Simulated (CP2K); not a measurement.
# NO+ (nitrosonium) at r2SCAN/TZV2P-MOLOPT-SCAN-GTH (core potential)

Aim: the energy change on altering one bond length of NO+ (nitrosonium) at r2SCAN/TZV2P-MOLOPT-SCAN-GTH (core potential), from 2 runs. 

The calculation is run with CP2K 2026.2.

1 further run of the same task is left out (it didn't finish).

## 1. The structure to begin with

The species is NO+ (2 atoms), meant as a singlet with charge +1. As SMILES, `N#[O+]`. Geometry: the measured bond length.

Bond lengths: N1–O2 1.063 Å.

## 2. A single-point energy at r2SCAN/TZV2P-MOLOPT-SCAN-GTH (core potential)

The input, job.inp:

```
&FORCE_EVAL
 METHOD Quickstep
 &DFT
  BASIS_SET_FILE_NAME BASIS_MOLOPT_UZH
  POTENTIAL_FILE_NAME POTENTIAL_UZH
  CHARGE 1
  &QS
   METHOD GPW
   EPS_DEFAULT 1.0E-10
  &END QS
  &MGRID
   CUTOFF 550
   REL_CUTOFF 50
   NGRIDS 4
  &END MGRID
  &POISSON
   PERIODIC NONE
   POISSON_SOLVER MULTIPOLE
  &END POISSON
  &SCF
   SCF_GUESS ATOMIC
   EPS_SCF 1.0E-06
   MAX_SCF 80
   ADDED_MOS 10
   &DIAGONALIZATION
    ALGORITHM STANDARD
   &END DIAGONALIZATION
   &MIXING
    METHOD DIRECT_P_MIXING
    ALPHA 0.4
   &END MIXING
  &END SCF
  &XC
   &XC_FUNCTIONAL
    &MGGA_X_R2SCAN
    &END MGGA_X_R2SCAN
    &MGGA_C_R2SCAN
    &END MGGA_C_R2SCAN
   &END XC_FUNCTIONAL
  &END XC
  &PRINT
   &MOMENTS
    PERIODIC F
    REFERENCE COM
    MAX_MOMENT 1
   &END MOMENTS
   &MO ON
    ENERGIES T
    OCCUPATION_NUMBERS T
    NDIGITS 6
    &EACH
     QS_SCF 0
    &END EACH
    ADD_LAST NUMERIC
   &END MO
   &HIRSHFELD OFF
   &END HIRSHFELD
  &END PRINT
 &END DFT
 &SUBSYS
  &CELL
   ABC 7 7 8.1
   PERIODIC NONE
  &END CELL
  &COORD
   N      0.000000     0.000000     0.000000
   O      0.000000     0.000000     1.063220
  &END COORD
  &TOPOLOGY
   &CENTER_COORDINATES
   &END CENTER_COORDINATES
  &END TOPOLOGY
  &KIND N
   BASIS_SET TZV2P-MOLOPT-SCAN-GTH-q5
   POTENTIAL GTH-SCAN-q5
  &END KIND
  &KIND O
   BASIS_SET TZV2P-MOLOPT-SCAN-GTH-q6
   POTENTIAL GTH-SCAN-q6
  &END KIND
 &END SUBSYS
&END FORCE_EVAL

&GLOBAL
 PROJECT_NAME job
 RUN_TYPE ENERGY
 PRINT_LEVEL MEDIUM
&END GLOBAL
```

The run is started by

```
$ OMP_NUM_THREADS=1 cp2k.psmp -i job.inp > job.out 2>&1
```

Output:

```text
CP2K| version string:                                       CP2K version 2026.2
[...]
 GLOBAL| Method name                                                        CP2K
[...]
 GLOBAL| Run type                                                         ENERGY
[...]
 DFT| Spin restricted Kohn-Sham (RKS) calculation                            RKS
 DFT| Multiplicity                                                             1
[...]
 DFT| Charge                                                                   1
[...]
 FUNCTIONAL| MGGA_X_R2SCAN:
[...]
 FUNCTIONAL| MGGA_C_R2SCAN:
[...]
 QS| Method:                                                                 GPW
[...]
 QS| Density cutoff [a.u.]:                                                275.0
[...]
 QS| Relative density cutoff [a.u.]:                                        25.0
[...]
                             - Atoms:                                          2
[...]
                             - Spherical basis functions:                     58
[...]
 Number of electrons:                                                         10
[...]
     1 P_Mix/Diag. 0.40E+00    1.0     0.65176533       -24.8333782087 -2.48E+01
[...]
    14 DIIS/Diag.  0.55E-06    1.1     0.00000043       -25.4833319412  3.10E-11
  *** SCF run converged in    14 steps ***
[...]
  Overlap energy of the core charge distribution:               0.00000104086379
  Self energy of the core charge distribution:                -67.02080747757034
  Core Hamiltonian energy:                                     18.21299985158714
  Hartree energy:                                              28.81071771856528
  Exchange-correlation energy:                                 -5.48624307466661
  Total energy:                                               -25.48333194122075
[...]
                     Mulliken Population Analysis
 #  Atom  Element  Kind  Atomic population                           Net charge
       1     N        1          4.276996                              0.723004
       2     O        2          5.723004                              0.276996
 # Total charge                             10.000000                  1.000000
[...]
  Dipole moment [Debye]
    X= -0.1099821E-10 Y= -0.1099810E-10 Z= -0.3574004E+00  Total=      0.3574004
 ENERGY| Total FORCE_EVAL ( QS ) energy [hartree]            -25.483331941220747
[...]
```

Wall time 17 s (1 thread of Arm Neoverse V1, shared host); peak memory 0.59 GiB.

## 3. The distorted shape, same level

The input, molecule.inp:

```
&FORCE_EVAL
   METHOD QS
   &DFT
      BASIS_SET_FILE_NAME BASIS_MOLOPT_UZH
      POTENTIAL_FILE_NAME POTENTIAL_UZH
      CHARGE 1
      &QS
         METHOD GPW
         EPS_DEFAULT 1.0E-10
      &END QS
      &MGRID
         CUTOFF 550
         REL_CUTOFF 50
         NGRIDS 4
      &END MGRID
      &POISSON
         PERIODIC NONE
         POISSON_SOLVER MULTIPOLE
      &END POISSON
      &SCF
         SCF_GUESS ATOMIC
         EPS_SCF 1.0E-06
         MAX_SCF 50
         &OT
            MINIMIZER DIIS
            PRECONDITIONER FULL_ALL
         &END OT
         &OUTER_SCF
            EPS_SCF 1.0E-06
            MAX_SCF 8
         &END OUTER_SCF
      &END SCF
      &XC
         &XC_FUNCTIONAL
            &MGGA_X_R2SCAN
            &END MGGA_X_R2SCAN
            &MGGA_C_R2SCAN
            &END MGGA_C_R2SCAN
         &END XC_FUNCTIONAL
      &END XC
      &PRINT
         &MOMENTS
            PERIODIC F
            REFERENCE COM
            MAX_MOMENT 1
         &END MOMENTS
         &MO_CUBES
            NLUMO 3
            NHOMO -1
            WRITE_CUBE F
         &END MO_CUBES
         &HIRSHFELD OFF
         &END HIRSHFELD
      &END PRINT
   &END DFT
   &SUBSYS
      &CELL
         ABC 7 7 8.2
         PERIODIC NONE
      &END CELL
      &COORD
         N      0.000000     0.000000    -0.159480
         O      0.000000     0.000000     1.063220
      &END COORD
      &TOPOLOGY
         &CENTER_COORDINATES
         &END CENTER_COORDINATES
      &END TOPOLOGY
      &KIND N
         BASIS_SET TZV2P-MOLOPT-SCAN-GTH-q5
         POTENTIAL GTH-SCAN-q5
      &END KIND
      &KIND O
         BASIS_SET TZV2P-MOLOPT-SCAN-GTH-q6
         POTENTIAL GTH-SCAN-q6
      &END KIND
   &END SUBSYS
&END FORCE_EVAL
&GLOBAL
   PROJECT molecule
   RUN_TYPE ENERGY
   PRINT_LEVEL MEDIUM
&END GLOBAL
```

The run is started by

```
$ OMP_NUM_THREADS=1 cp2k.psmp -i molecule.inp > molecule.out 2>&1
```

Output:

```text
CP2K| version string:                                       CP2K version 2026.2
[...]
 GLOBAL| Method name                                                        CP2K
[...]
 GLOBAL| Run type                                                         ENERGY
[...]
 DFT| Spin restricted Kohn-Sham (RKS) calculation                            RKS
 DFT| Multiplicity                                                             1
[...]
 DFT| Charge                                                                   1
[...]
 FUNCTIONAL| MGGA_X_R2SCAN:
[...]
 FUNCTIONAL| MGGA_C_R2SCAN:
[...]
 QS| Method:                                                                 GPW
[...]
 QS| Density cutoff [a.u.]:                                                275.0
[...]
 QS| Relative density cutoff [a.u.]:                                        25.0
[...]
                             - Atoms:                                          2
[...]
                             - Spherical basis functions:                     58
[...]
 Number of electrons:                                                         10
[...]
     1 OT DIIS     0.15E+00    1.0     0.42734062       -22.5828581975 -2.26E+01
[...]
     7 OT DIIS     0.15E+00    1.1     0.00000015       -25.4325060604 -3.47E-10
  *** SCF run converged in     7 steps ***
[...]
  Overlap energy of the core charge distribution:               0.00000000729903
  Self energy of the core charge distribution:                -67.02080747757034
  Core Hamiltonian energy:                                     17.56112779468378
  Hartree energy:                                              29.34028562016071
  Exchange-correlation energy:                                 -5.31311200499657
  Total energy:                                               -25.43250606042339
[...]
                     Mulliken Population Analysis
 #  Atom  Element  Kind  Atomic population                           Net charge
       1     N        1          4.276817                              0.723183
       2     O        2          5.723183                              0.276817
 # Total charge                             10.000000                  1.000000
[...]
  Dipole moment [Debye]
    X=  0.1161128E-07 Y= -0.4028092E-08 Z= -0.6995071E+00  Total=      0.6995071
[...]
 WARNING : did not converge in ot_eigensolver
 number of iterations          299  exceeded maximum
 current gradient / target gradient   3.5791614125433620E-004  /    1.0000000000000001E-005
[...]
 HOMO - LUMO gap [eV] :    7.437212
 ENERGY| Total FORCE_EVAL ( QS ) energy [hartree]            -25.432506060423385
[...]
```

Wall time 66 s (1 thread of Arm Neoverse V1, shared host); peak memory 0.59 GiB.

## 4. What came out

At r2SCAN/TZV2P-MOLOPT-SCAN-GTH (core potential):

| quantity | value |
| --- | --- |
| first shape: total energy | -25.48333 Eh |
| first shape: HOMO energy | -23.72 eV |
| first shape: LUMO energy | -14.33 eV |
| first shape: HOMO–LUMO gap | 9.39 eV |
| distorted shape: total energy | -25.43251 Eh |
| distorted shape: HOMO energy | -23.38 eV |
| distorted shape: LUMO energy | -15.94 eV |
| distorted shape: HOMO–LUMO gap | 7.44 eV |
| energy change with the N1–O2 bond stretched from 1.063 to 1.223 Å | 1.383 eV |

What this shows: With the N1–O2 bond stretched from 1.063 to 1.223 Å the energy rises by 1.38 eV (133 kJ/mol). The first shape isn't relaxed at this level, so the change isn't measured from a minimum.
